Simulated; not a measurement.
Input file for the program: R-RI-MP2/aug-cc-pVTZ on NH3 (SMILES N) with ghost functions, monomers drawn apart or pushed together. Files ending in .json are basis or fitting sets from the Basis Set Exchange.

Input:
```yaml
crystal:
  periodic: [false, false, false]
  atoms:
    - {symbol: N, position_ang: [-0.07332316, -0.09997725, 0.02944916]}
    - {symbol: H, position_ang: [0.71954927, -0.60629838, -0.34933041]}
    - {symbol: H, position_ang: [-0.91135449, -0.58099922, -0.27843413]}
    - {symbol: H, position_ang: [-0.07790056, 0.81735182, -0.40294962]}
basis:
  gaussian:
    orbitals: aug-cc-pVTZ
    fitting: {mean_field: def2-universal-JKFIT, correlation: aug-cc-pVTZ-RIFIT.json}
    ghost_atoms:
      - {symbol: F, position_ang: [1.35805409, 0.58790827, 5.59576581]}
      - {symbol: C, position_ang: [0.13497575, 0.21057138, 5.17985488]}
      - {symbol: F, position_ang: [-0.75471491, 1.10738270, 5.64407335]}
      - {symbol: F, position_ang: [-0.14468061, -0.97927959, 5.74322051]}
      - {symbol: H, position_ang: [0.09423679, 0.14684176, 4.09042025]}
magnetization: {spin_polarized: false}
correlation: {method: mp2, electrons: outside_noble_gas}
scf: {lower_state_search: off}
```

The head of its log:

```
WARN dft: RAYON_NUM_THREADS=1 ignored (pool sized by the plan → 1); use --threads N
Functional definition: HF
these checks for a lower state are left out or cut short: stability, starts, cluster_reference, orbital_swaps, neighbouring_geometries, increment
integrals: 0.29 GiB planned
455 factors; integrals over basis functions are off by at most 9.8e-1 eV
mean field: 0.52 GiB planned
mean field evaluation 1: about -1527.8298 eV, gradient 3.2e1 eV
mean field evaluation 2: about -1529.2371 eV, gradient 1.8e1 eV
mean field evaluation 4: about -1529.8296 eV, gradient 2.7e-1 eV
mean field evaluation 8: about -1529.8302 eV, gradient 5.4e-7 eV
mean field -1529.83016909 eV, -56.2202217581 hartree, gradient 5.4e-7 eV, S^2 0.000000; 0 other end points of the search recorded, 0 dependent functions left out
1 core orbitals not correlated
714 factors; their error is unknown
reference -1529.83016909 eV, -56.2202217581 hartree; 4, 4 occupied and 317, 317 virtual orbitals, 714 factors
```

Problem. Give the final energy of this run.

Solution. -56.4605 hartree.
